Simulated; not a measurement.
This session for a test of scalar relativity of OS with the DFT code, driven from Python holds a mistake.

Contents of `os.xyz`:
```text
2

O     0.83970    0.00000    0.00000
S    -0.83970    0.00000    0.00000
```

Notebook, run cell by cell (the value of a cell's last expression is shown):

In [1]:
```python
import warnings

import dft as az
import numpy as np
```

In [2]:
```python
XC = 'b3lyp'
ECUT = 500
```

In [3]:
```python
warnings.simplefilter('ignore', az.DeckWarning)
```

In [4]:
```python
mol = az.Crystal.molecule_from_extxyz('os.xyz')
```

In [5]:
```python
calc = mol.calculation()
calc = calc.functional(XC)
calc = calc.spin('collinear', total=2)
calc = calc.basis(ECUT)
calc = calc.forces()
# a set contracted for a scalar-relativistic Hamiltonian goes with the relativistic run
sets = {'none': 'cc-pVTZ', 'scalar': 'cc-pVTZ-DK'}
found = {kind: calc.basis(gaussian=basis).pseudopotentials(relativity=kind).run(threads=1, backend='cpu').report for kind, basis in sets.items()}
for kind, each in found.items():
    dipole = 4.803205 * np.linalg.norm(each['charge_distribution']['dipole_moment_e_ang'])
    print(f'{kind:7s} E = {each["free_energy_ev"]:.4f} eV  dipole {dipole:.3f} D  largest force component {np.abs(each["forces_ev_ang"]).max():.4f} eV/A')
print(f'relativity lowers the total energy by {found["none"]["free_energy_ev"] - found["scalar"]["free_energy_ev"]:.3f} eV')
```
```text
Traceback (most recent call last):
  File "<cell 5>", line 8, in <module>
    found = {kind: calc.basis(gaussian=basis).pseudopotentials(relativity=kind).run(threads=1, backend='cpu').report for kind, basis in sets.items()}
                   ~~~~~~~~~~~~~~~~~~~~~~~~~~~~~~~~~~~~~~~~~~~~~~~~~~~~~~~~~~~~~~~~^^^^^^^^^^^^^^^^^^^^^^^^^^
  ...
dft.RefusalError: invalid value for `basis.gaussian`: such a run doesn't read basis.ecutwfc; remove what it names
```

What is wrong, and how is it mended?

The fault: a plane-wave cutoff beside a Gaussian basis. The change:

```diff
--- before
+++ after
@@
 XC = 'b3lyp'
-ECUT = 500
 
@@
 calc = calc.spin('collinear', total=2)
-calc = calc.basis(ECUT)
 calc = calc.forces()
```

The cells in order, each with its output:

(earlier cells as before)

```python
XC = 'b3lyp'
```

```python
warnings.simplefilter('ignore', az.DeckWarning)
```

```python
mol = az.Crystal.molecule_from_extxyz('os.xyz')
```

```python
calc = mol.calculation()
calc = calc.functional(XC)
calc = calc.spin('collinear', total=2)
calc = calc.forces()
# a set contracted for a scalar-relativistic Hamiltonian goes with the relativistic run
sets = {'none': 'cc-pVTZ', 'scalar': 'cc-pVTZ-DK'}
found = {kind: calc.basis(gaussian=basis).pseudopotentials(relativity=kind).run(threads=1, backend='cpu').report for kind, basis in sets.items()}
for kind, each in found.items():
    dipole = 4.803205 * np.linalg.norm(each['charge_distribution']['dipole_moment_e_ang'])
    print(f'{kind:7s} E = {each["free_energy_ev"]:.4f} eV  dipole {dipole:.3f} D  largest force component {np.abs(each["forces_ev_ang"]).max():.4f} eV/A')
print(f'relativity lowers the total energy by {found["none"]["free_energy_ev"] - found["scalar"]["free_energy_ev"]:.3f} eV')
```

    none    E = -12882.0027 eV  dipole 1.778 D  largest force component 5.5474 eV/A
    scalar  E = -12913.1120 eV  dipole 1.786 D  largest force component 5.5212 eV/A
    relativity lowers the total energy by 31.109 eV

What to keep in mind:
- Total energies depend on the basis set; only differences at equal settings carry meaning.
- The geometry is a force-field or estimated start, not a minimum of this method. The basis set changes with the Hamiltonian (a set recontracted for scalar relativity), and most of the change in the total lies in the cores.
- The run takes the species as open-shell (spin multiplicity 3), which needn't be its ground state.
- b3lyp holds the VWN-RPA fit, as in Gaussian; the form of ORCA and Turbomole is b3lyp5.
- Finished in 2.3 s on 1 thread of Arm Neoverse V2 (shared host), peak memory 0.18 GiB.
